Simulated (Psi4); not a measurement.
**OMP2/def2-SVP (density fitting for correlation) run of C4H5N (3-butenenitrile)**

Aim: the vertical ionisation energy of C4H5N (3-butenenitrile) at OMP2/def2-SVP (density fitting for correlation), from 2 runs. 

The results are computed with Psi4 1.11.

2 further runs of the same task are left out: 2 set aside as unsound or not needed.

## Step 1: The system as given

C4H5N: 10 atoms, total charge 0, spin state singlet. SMILES: `C=CCC#N`. The shape is that of a PBE0-D4/def2-TZVP optimisation. This is one conformer, not always the lowest.

Bond lengths: C1–C2 1.322 Å, C2–C3 1.502 Å, C3–C4 1.453 Å, C4–N5 1.149 Å, C1–H6 1.085 Å, C1–H7 1.083 Å, C2–H8 1.086 Å, C3–H9 1.096 Å, C3–H10 1.096 Å. Some angles: C1–C2–C3 125.6°, C2–C3–C4 113.9°, C3–C4–N5 179.2°, C1–C2–H8 120.3°, C3–C2–H8 114.1°, C2–C1–H6 121.8°, C2–C1–H7 120.8°, C2–C3–H9 110.1°, C2–C3–H10 110.1°, C4–C3–H9 108.3°.

## Step 2: The energy at OMP2/def2-SVP (density fitting for correlation)

calc.in

```
memory 1600 mb

molecule molecule1 {
  0 1
  C     -2.13501258    -1.30069849    -1.37269706
  C     -0.62644421    -1.39216124     0.61737352
  C      1.35965795     0.52666667     1.27462027
  C      1.53370172     2.60253082    -0.51419448
  N      1.65143166     4.23090782    -1.94585099
  H     -2.03882552     0.23300323    -2.73046528
  H     -3.52055977    -2.76939364    -1.70604475
  H     -0.76155963    -2.95024043     1.94736277
  H      0.99097238     1.31713911     3.15319701
  H      3.21631386    -0.38323646     1.39612966
  units au
  symmetry c1
  no_reorient
  no_com
}

set {
  basis def2-SVP
  puream true
  e_convergence 1e-09
  d_convergence 1e-08
  scf_type pk
  num_frozen_docc 5
}

E, wfn = energy("omp2", return_wfn=True)
```

Launch:

```console
$ psi4 -n 1 calc.in calc.out
```

calc.out:

```text
[...]
  Running in c1 symmetry.
[...]
  Nuclear repulsion =  143.411191704418968
[...]
  Multiplicity = 1
[...]
  Nalpha       = 18
  Nbeta        = 18
[...]
    Number of basis functions: 95
[...]
   @RHF iter   1:  -208.51510036766479   -9.37344e-01   4.72321e-03 ADIIS/DIIS
[...]
   @RHF iter  14:  -208.64433285223831   -5.08749e-12   3.93136e-09 DIIS
[...]
    Orbital Energies [Eh]
    ---------------------
    Doubly Occupied:
       1A    -15.572835     2A    -11.292996     3A    -11.280516
       4A    -11.263024     5A    -11.247588     6A     -1.214500
       7A     -1.101894     8A     -0.987113     9A     -0.801393
      10A     -0.697377    11A     -0.659509    12A     -0.641125
      13A     -0.594643    14A     -0.555568    15A     -0.528046
      16A     -0.468014    17A     -0.467803    18A     -0.389315
[...]
  @RHF Final Energy:  -208.64433285223831
   => Energetics <=
    Nuclear Repulsion Energy =            143.4111917044189681
    One-Electron Energy =                -564.5845323253861352
    Two-Electron Energy =                 212.5290077687288601
    Total Energy =                       -208.6443328522383069
[...]
 Multipole Moments:
 ------------------------------------------------------------------------------------
     Multipole            Electronic (a.u.)      Nuclear  (a.u.)        Total (a.u.)
 ------------------------------------------------------------------------------------
 L = 1.  Multiply by 2.5417464519 to convert [e a0] to [Debye]
 Dipole X            :        -10.3742919           10.2377802           -0.1365117
 Dipole Y            :        -28.8692660           27.6816531           -1.1876129
 Dipole Z            :         12.5083543          -11.5301640            0.9781903
 Magnitude           :                                                    1.5446411
[...]
	Warning: cc_lambda option is changed to TRUE
	For this residual convergence, default PCG convergence is:     1.00e-07
[...]
	DF-MP2 Total Energy (a.u.)         :  -209.32459297298320
[...]
	DF-MP2 Total Energy (a.u.)         :  -209.33413831172578
[...]
	DF-OMP2 Total Energy (a.u.)        :  -209.33413831172709
[...]
```

It took 29 s on 1 thread of Intel Xeon Platinum 8259CL at 2.50GHz (Skylake/Cascade Lake), shared host; peak memory 0.34 GiB.

## Step 3: The doublet cation at the same level

job.json

```json
{
  "schema_name": "qcschema_input",
  "schema_version": 1,
  "molecule": {
    "schema_name": "qcschema_molecule",
    "schema_version": 2,
    "symbols": ["C", "C", "C", "C", "N", "H", "H", "H", "H", "H"],
    "geometry": [-2.13501258, -1.30069849, -1.37269706, -0.62644421, -1.39216124, 0.61737352, 1.35965795, 0.52666667, 1.27462027, 1.53370172, 2.60253082, -0.51419448, 1.65143166, 4.23090782, -1.94585099, -2.03882552, 0.23300323, -2.73046528, -3.52055977, -2.76939364, -1.70604475, -0.76155963, -2.95024043, 1.94736277, 0.99097238, 1.31713911, 3.15319701, 3.21631386, -0.38323646, 1.39612966],
    "molecular_charge": 1,
    "molecular_multiplicity": 2,
    "fix_symmetry": "c1"
  },
  "driver": "energy",
  "model": {
    "method": "omp2",
    "basis": "def2-SVP"
  },
  "keywords": {
    "reference": "uhf",
    "puream": true,
    "e_convergence": 1e-09,
    "d_convergence": 1e-08,
    "scf_type": "pk",
    "num_frozen_docc": 5,
    "maxiter": 200
  }
}
```

Launch:

```console
$ psi4 --qcschema job.json -n 1 --memory 1600MB
```

stdout:

```text
[...]
  Running in c1 symmetry.
[...]
  Nuclear repulsion =  143.411191704418968
[...]
  Multiplicity = 2
[...]
  Nalpha       = 18
  Nbeta        = 17
[...]
    Number of basis functions: 95
[...]
   @UHF iter   1:  -208.15981365446643   -5.82058e-01   4.51672e-03 DIIS/ADIIS
[...]
   @UHF iter  22:  -208.30731954145625   -7.10543e-12   8.77641e-09 DIIS
[...]
   @S^2 Observed:                7.553970589E-01
[...]
    Orbital Energies [Eh]
    ---------------------
    Alpha Occupied:
       1A    -15.755626     2A    -11.592750     3A    -11.575553
       4A    -11.512006     5A    -11.455153     6A     -1.422852
       7A     -1.382318     8A     -1.249706     9A     -1.077772
      10A     -0.965455    11A     -0.930845    12A     -0.870209
      13A     -0.854954    14A     -0.804389    15A     -0.733774
      16A     -0.723811    17A     -0.648636    18A     -0.641022
    Alpha Virtual:
      19A     -0.159783    20A     -0.033920    21A      0.011627
      22A      0.014209    23A      0.020005    24A      0.023487
      25A      0.072282    26A      0.092108    27A      0.129079
[...]
  @UHF Final Energy:  -208.30731954145625
   => Energetics <=
    Nuclear Repulsion Energy =            143.4111917044189681
    One-Electron Energy =                -555.9524809182269109
    Two-Electron Energy =                 204.2339696723516909
    Total Energy =                       -208.3073195414562520
  UHF NO Occupations:
  HONO-2 :   16  A 1.9994061
  HONO-1 :   17  A 1.9990280
[...]
 Multipole Moments:
 ------------------------------------------------------------------------------------
     Multipole            Electronic (a.u.)      Nuclear  (a.u.)        Total (a.u.)
 ------------------------------------------------------------------------------------
 L = 1.  Multiply by 2.5417464519 to convert [e a0] to [Debye]
 Dipole X            :          0.5125156           -1.8859155           -1.3733999
 Dipole Y            :          1.6075657           -4.4796269           -2.8720612
 Dipole Z            :         -0.9082785            1.9534815            1.0452030
 Magnitude           :                                                    3.3507330
[...]
	Warning: cc_lambda option is changed to TRUE
	For this residual convergence, default PCG convergence is:     1.00e-07
[...]
	DF-SCS-MP2 Total Energy (a.u.)     :  -208.92951824783606
	DF-SOS-MP2 Total Energy (a.u.)     :  -208.92563596469429
[...]
	DF-SCS-OMP2 Total Energy (a.u.)    :  -208.93819074418292
	DF-SOS-OMP2 Total Energy (a.u.)    :  -208.88389351553022
	DF-SCS(N)-OMP2 Total Energy (a.u.) :  -208.57997110489521
[...]
	DF-OMP2 Total Energy (a.u.)        :  -208.94834990488820
[...]
```

The result, in JSON:

```text
{
 "driver": "energy",
 "model": {
  "method": "omp2",
  "basis": "def2-SVP"
 },
 "success": true,
 "return_result": -208.9483499048882,
 "properties": {
  "calcinfo_nbasis": 95,
  "calcinfo_nmo": 95,
  "calcinfo_nalpha": 18,
  "calcinfo_nbeta": 17,
  "calcinfo_natom": 10,
  "nuclear_repulsion_energy": 143.41119170441897,
  "return_energy": -208.9483499048882,
  "scf_one_electron_energy": -555.9524809182269,
  "scf_two_electron_energy": 204.2339696723517,
  "scf_dipole_moment": [-1.3733998552176097, -2.8720611738613, 1.0452029778981968],
  "scf_total_energy": -208.30731954145625,
  "scf_iterations": 22,
  "mp2_same_spin_correlation_energy": -0.15433525478795623,
  "mp2_opposite_spin_correlation_energy": -0.4756280178754164,
  "mp2_singles_energy": 0.0,
  "mp2_doubles_energy": -0.6299632726633726,
  "mp2_correlation_energy": -0.6299632726633604,
  "mp2_total_energy": -208.9372828141196
 }
}
```

It took 72 s on 1 thread of Intel Xeon Platinum 8259CL at 2.50GHz (Skylake/Cascade Lake), shared host; peak memory 0.34 GiB.

## Step 4: What came out

Level: OMP2/def2-SVP (density fitting for correlation), 5 core orbitals frozen.

| quantity | value |
| --- | --- |
| singlet C4H5N: total energy | -209.33414 Eh |
| singlet C4H5N: HOMO energy (Hartree–Fock orbitals) | -10.59 eV |
| singlet C4H5N: LUMO energy (Hartree–Fock orbitals) | 4.14 eV |
| singlet C4H5N: HOMO–LUMO gap (Hartree–Fock orbitals) | 14.73 eV |
| singlet C4H5N: correlation energy (5 core orbitals frozen) | -689.8 mEh |
| doublet cation: total energy | -208.94835 Eh |
| doublet cation: HOMO energy (Hartree–Fock orbitals) (highest over α and β) | -17.44 eV |
| doublet cation: LUMO energy (Hartree–Fock orbitals) (lowest over α and β) | -7.82 eV |
| doublet cation: correlation energy (5 core orbitals frozen) | -641.0 mEh |
| doublet cation: ⟨S²⟩ of the reference determinant | 0.755 |
| vertical ionisation energy (to the doublet cation) | 10.498 eV |

**Reading.** Removing an electron at fixed nuclei costs 10.50 eV (1013 kJ/mol).
